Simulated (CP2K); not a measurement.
# S2 (sulfur dimer) at UPBE/DZVP-MOLOPT-SR-GTH (core potential)

What is the vertical ionisation energy of S2 (sulfur dimer) at UPBE/DZVP-MOLOPT-SR-GTH (core potential)? 

Program for the calculation: CP2K 2026.2.

7 further runs of the same task are left out: 5 that didn't finish, 2 set aside as unsound or not needed.

### Step 1. The molecule

S2 has 2 atoms, charge 0, and is taken as a triplet. SMILES: `S=S`. The bond length is the measured one.

Bond lengths: S1–S2 1.889 Å.

### Step 2. The energy at UPBE/DZVP-MOLOPT-SR-GTH (core potential)

Contents of calc.inp:

```
&GLOBAL
   PROJECT calc
   RUN_TYPE ENERGY
   PRINT_LEVEL MEDIUM
&END GLOBAL

&FORCE_EVAL
   METHOD QS
   &DFT
      BASIS_SET_FILE_NAME BASIS_MOLOPT
      POTENTIAL_FILE_NAME GTH_POTENTIALS
      MULTIPLICITY 3
      SPIN_POLARIZED T
      &QS
         METHOD GPW
         EPS_DEFAULT 1.0E-10
      &END QS
      &MGRID
         CUTOFF 400
         REL_CUTOFF 50
         NGRIDS 4
      &END MGRID
      &POISSON
         PERIODIC NONE
         POISSON_SOLVER MULTIPOLE
      &END POISSON
      &SCF
         SCF_GUESS ATOMIC
         EPS_SCF 1.0E-06
         MAX_SCF 50
         &OT
            MINIMIZER DIIS
            PRECONDITIONER FULL_SINGLE_INVERSE
         &END OT
         &OUTER_SCF
            EPS_SCF 1.0E-06
            MAX_SCF 10
         &END OUTER_SCF
      &END SCF
      &XC
         &XC_FUNCTIONAL PBE
         &END XC_FUNCTIONAL
      &END XC
      &PRINT
         &MOMENTS
            PERIODIC F
            REFERENCE COM
            MAX_MOMENT 1
         &END MOMENTS
         &MO_CUBES
            NLUMO 5
            NHOMO -1
            WRITE_CUBE F
         &END MO_CUBES
         &HIRSHFELD OFF
         &END HIRSHFELD
      &END PRINT
   &END DFT
   &SUBSYS
      &CELL
         ABC 7 7 8.9
         PERIODIC NONE
      &END CELL
      &COORD
         S      0.000000     0.000000     0.000000
         S      0.000000     0.000000     1.889200
      &END COORD
      &TOPOLOGY
         &CENTER_COORDINATES
         &END CENTER_COORDINATES
      &END TOPOLOGY
      &KIND S
         BASIS_SET DZVP-MOLOPT-SR-GTH-q6
         POTENTIAL GTH-PBE-q6
      &END KIND
   &END SUBSYS
&END FORCE_EVAL
```

Run with:

```bash
$ OMP_NUM_THREADS=1 cp2k.psmp -i calc.inp -o calc.out
```

The program printed:

```text
CP2K| version string:                                       CP2K version 2026.2
[...]
 GLOBAL| Method name                                                        CP2K
[...]
 GLOBAL| Run type                                                         ENERGY
[...]
 DFT| Spin unrestricted (spin-polarized) Kohn-Sham calculation               UKS
 DFT| Multiplicity                                                             3
[...]
 DFT| Charge                                                                   0
[...]
 FUNCTIONAL| PBE:
 QS| Method:                                                                 GPW
[...]
 QS| Density cutoff [a.u.]:                                                200.0
[...]
 QS| Relative density cutoff [a.u.]:                                        25.0
[...]
                             - Atoms:                                          2
[...]
                             - Spherical basis functions:                     26
[...]
 Number of electrons:                                                          7
[...]
     1 OT DIIS     0.80E-01    0.7     0.13163596       -19.7624245512 -1.98E+01
[...]
    29 OT DIIS     0.80E-01    0.8     0.00000088       -20.3742618974 -2.06E-10
  *** SCF run converged in    29 steps ***
[...]
  Overlap energy of the core charge distribution:               0.00000001864720
  Self energy of the core charge distribution:                -48.35910716123627
  Core Hamiltonian energy:                                     10.86131388087950
  Hartree energy:                                              21.57085609485186
  Exchange-correlation energy:                                 -4.44732473054763
  Total energy:                                               -20.37426189740533
[...]
                     Mulliken Population Analysis
 #  Atom  Element  Kind  Atomic population (alpha,beta) Net charge  Spin moment
       1     S        1         3.499999     2.500001    -0.000001     0.999998
       2     S        1         3.500001     2.499999     0.000001     1.000002
 # Total charge and spin        7.000000     5.000000    -0.000000     2.000000
[...]
  Dipole moment [Debye]
    X= -0.1540761E-05 Y=  0.3506430E-05 Z=  0.1370551E-05  Total=      0.0000041
[...]
 HOMO - LUMO gap [eV] :    3.837025
 ENERGY| Total FORCE_EVAL ( QS ) energy [hartree]            -20.374261897405329
[...]
```

Run time: 23 s. Hardware: 1 thread of Arm Neoverse V2, shared host; peak memory 0.54 GiB.

### Step 3. The doublet cation, same level

Contents of molecule.xyz:

```xyz
2

S      0.000000     0.000000     0.000000
S      0.000000     0.000000     1.889200
```

Contents of gas.inp:

```
&GLOBAL
 PROJECT_NAME gas
 RUN_TYPE ENERGY
 PRINT_LEVEL MEDIUM
&END GLOBAL
&FORCE_EVAL
 METHOD QS
 &DFT
  BASIS_SET_FILE_NAME BASIS_MOLOPT
  POTENTIAL_FILE_NAME GTH_POTENTIALS
  CHARGE 1
  MULTIPLICITY 2
  UKS T
  &QS
   METHOD GPW
   EPS_DEFAULT 1.0E-10
  &END QS
  &MGRID
   CUTOFF 400
   REL_CUTOFF 50
   NGRIDS 4
  &END MGRID
  &POISSON
   PERIODIC NONE
   POISSON_SOLVER MULTIPOLE
  &END POISSON
  &SCF
   SCF_GUESS ATOMIC
   EPS_SCF 1.0E-06
   MAX_SCF 40
   &OT
    MINIMIZER CG
    PRECONDITIONER FULL_SINGLE_INVERSE
    LINESEARCH 3PNT
   &END OT
   &OUTER_SCF
    EPS_SCF 1.0E-06
    MAX_SCF 10
   &END OUTER_SCF
  &END SCF
  &XC
   &XC_FUNCTIONAL PBE
   &END XC_FUNCTIONAL
  &END XC
  &PRINT
   &MOMENTS
    PERIODIC F
    REFERENCE COM
    MAX_MOMENT 1
   &END MOMENTS
   &MO_CUBES
    NLUMO 1
    NHOMO -1
    WRITE_CUBE F
   &END MO_CUBES
   &HIRSHFELD OFF
   &END HIRSHFELD
  &END PRINT
 &END DFT
 &SUBSYS
  &CELL
   ABC 7 7 8.9
   PERIODIC NONE
  &END CELL
  &TOPOLOGY
   COORD_FILE_NAME molecule.xyz
   COORD_FILE_FORMAT XYZ
   &CENTER_COORDINATES
   &END CENTER_COORDINATES
  &END TOPOLOGY
  &KIND S
   BASIS_SET DZVP-MOLOPT-SR-GTH-q6
   POTENTIAL GTH-PBE-q6
  &END KIND
 &END SUBSYS
&END FORCE_EVAL
```

Run with:

```bash
$ OMP_NUM_THREADS=1 cp2k.psmp -i gas.inp -o gas.out
```

The program printed:

```text
CP2K| version string:                                       CP2K version 2026.2
[...]
 GLOBAL| Method name                                                        CP2K
[...]
 GLOBAL| Run type                                                         ENERGY
[...]
 DFT| Spin unrestricted (spin-polarized) Kohn-Sham calculation               UKS
 DFT| Multiplicity                                                             2
[...]
 DFT| Charge                                                                   1
[...]
 FUNCTIONAL| PBE:
 QS| Method:                                                                 GPW
[...]
 QS| Density cutoff [a.u.]:                                                200.0
[...]
 QS| Relative density cutoff [a.u.]:                                        25.0
[...]
                             - Atoms:                                          2
[...]
                             - Spherical basis functions:                     26
[...]
 Number of electrons:                                                          6
[...]
     1 OT CG       0.64E-01    0.7     0.16388735       -19.2879129468 -1.93E+01
[...]
    25 OT CG       0.85E-01    0.7     0.00000064       -20.0365492566 -1.49E-11
  *** SCF run converged in    25 steps ***
[...]
  Overlap energy of the core charge distribution:               0.00000001864720
  Self energy of the core charge distribution:                -48.35910716123627
  Core Hamiltonian energy:                                     10.37542056385330
  Hartree energy:                                              22.04496969336615
  Exchange-correlation energy:                                 -4.09783237120769
  Total energy:                                               -20.03654925657730
[...]
                     Mulliken Population Analysis
 #  Atom  Element  Kind  Atomic population (alpha,beta) Net charge  Spin moment
       1     S        1         3.000004     2.499996     0.500001     0.500008
       2     S        1         2.999996     2.500004     0.499999     0.499992
 # Total charge and spin        6.000000     5.000000     1.000000     1.000000
[...]
  Dipole moment [Debye]
    X= -0.1865011E-05 Y= -0.5298781E-06 Z= -0.1633048E-05  Total=      0.0000025
[...]
 HOMO - LUMO gap [eV] :    2.922292
 ENERGY| Total FORCE_EVAL ( QS ) energy [hartree]            -20.036549256577295
[...]
```

It took 1.8 min on 1 thread of Arm Neoverse V2, shared host; peak memory 0.54 GiB.

### Step 4. What came out

Level: UPBE/DZVP-MOLOPT-SR-GTH (core potential).

| quantity | value |
| --- | --- |
| triplet S2: total energy | -20.37426 Eh |
| triplet S2: dipole moment | 0.00 D |
| triplet S2: HOMO energy (highest over α and β) | -5.34 eV |
| triplet S2: LUMO energy (lowest over α and β) | -4.01 eV |
| triplet S2: ⟨S²⟩ | 2.004 |
| doublet cation: total energy | -20.03655 Eh |
| doublet cation: HOMO energy (highest over α and β) | -13.11 eV |
| doublet cation: LUMO energy (lowest over α and β) | -13.05 eV |
| doublet cation: ⟨S²⟩ | 0.753 |
| vertical ionisation energy (to the doublet cation) | 9.190 eV |

The vertical ionisation energy comes to 9.19 eV (887 kJ/mol).
